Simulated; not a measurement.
## How the surface energy of the (11-20) face of hcp Tl moves with the method

No measured value is used here.

```json
[
 {"level (code)": "LDA", "value (J/m²)": "0.49"},
 {"level (code)": "PBE", "value (J/m²)": "0.29"},
 {"level (code)": "PBEsol", "value (J/m²)": "?"},
 {"level (code)": "r²SCAN", "value (J/m²)": "0.37"},
 {"level (code)": "HSE06", "value (J/m²)": "0.35"}
]
```

Task: Complete the blanks.

Result: 
- PBEsol, value (J/m²): 0.41

Density-functional levels without +SOC have no spin–orbit coupling. Computed faces are unreconstructed. HSE06: exact exchange on metals is sensitive to the k mesh and can open a false gap. Values are at the level's own relaxed cell; HSE06 at the r²SCAN cell and on a thinner slab (12 atoms, against 16 for the others), so its small difference from r²SCAN may come partly from the slab. The program's density-functional and Hartree–Fock values are scalar-relativistic unless marked +SOC, with PAW data made under PBE.
